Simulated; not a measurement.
The P1–P2 bond of P2 is stretched (multiplicity 1).


Cores are frozen in the correlated methods.

Programs: an electronic-structure code (Gaussian basis) for Hartree–Fock, density functionals and correlated methods.

FIC-MRCISD+Q on CASSCF(10,8)/cc-pV(T+d)Z, total energies (hartree):

```csv
R (Å),CASSCF,MRCISD,weight c² of the reference
1.889,-681.584309,-681.788384,0.90441
3.307,-681.439583,-681.631997,0.89622
7.558,-681.431970,-681.620889,0.89689
```

Task: Add the Davidson correction (E_MRCISD − E_CASSCF)(1 − c²)/c² and give the energies above the first point at the three levels.

Result: 
Corrections (hartree): -0.021568, -0.022281, -0.021719. Above the first point (kcal/mol):
- R = 3.307 Å: CASSCF 90.8, MRCISD 98.1, with the correction 97.7
- R = 7.558 Å: CASSCF 95.6, MRCISD 105.1, with the correction 105.0

The program is a first-principles code.
